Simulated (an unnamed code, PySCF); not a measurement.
Molecule: (2-methylpropan-2-yl)oxyboronic acid, C$_{4}$H$_{11}$BO$_{3}$ (charge 0, singlet). 
Structure (B3LYP-D3(BJ)/def2-TZVP (unnamed code) minimum search):
SMILES: CC(OB(O)O)(C)C
```xyz
19

C     -1.2499     0.9599    -1.0971
C     -1.0531    -0.1174    -0.0327
C     -1.2686     0.4381     1.3733
C     -1.9830    -1.2984    -0.2892
O      0.2820    -0.6722    -0.1398
B      1.4611    -0.0111     0.0087
O      2.6369    -0.7123    -0.1305
O      1.5348     1.3301     0.2925
H     -2.2794     1.3213    -1.0773
H     -1.0511     0.5493    -2.0883
H     -0.5837     1.8035    -0.9263
H     -1.0828    -0.3387     2.1167
H     -2.2988     0.7799     1.4866
H     -0.6025     1.2768     1.5679
H     -3.0259    -0.9838    -0.2306
H     -1.8006    -1.7159    -1.2801
H     -1.8136    -2.0814     0.4508
H      2.4826    -1.6411    -0.3279
H      2.4474     1.6277     0.3622
```


Property: enthalpy of formation at 298 K (from the atomisation energy, B3LYP-D3(BJ)/def2-TZVP harmonic zero-point and thermal terms from PySCF, and the atoms' enthalpies of formation in the G2/97 table, which holds older values for B and Si; no spin-orbit terms, and no core term in the frozen-core levels), in kcal/mol. Valence correlation only, unless marked. UHF or UKS for open shells. No spin-orbit coupling. No relativistic terms. The coupled-cluster limit lacks core correlation, which all-electron functionals hold. CBS marks a two-point X^-3 extrapolation of the correlation energy; Hartree-Fock from the larger set. The bracket is a focal-point correction in the basis named.

```
level       program  enthalpy of formation at 298 K (kcal/mol)
----------  -------  -----------------------------------------
HF/cc-pVTZ  unnamed                                      239.7
```

Q: What does RI-MP2/CBS(aug-cc-pVTZ,aug-cc-pVQZ)+[CCSD(T)-MP2]/aug-cc-pVTZ (unnamed code) give?

A: -254.3 kcal/mol, so HF/cc-pVTZ differs from it by 494.0 kcal/mol.
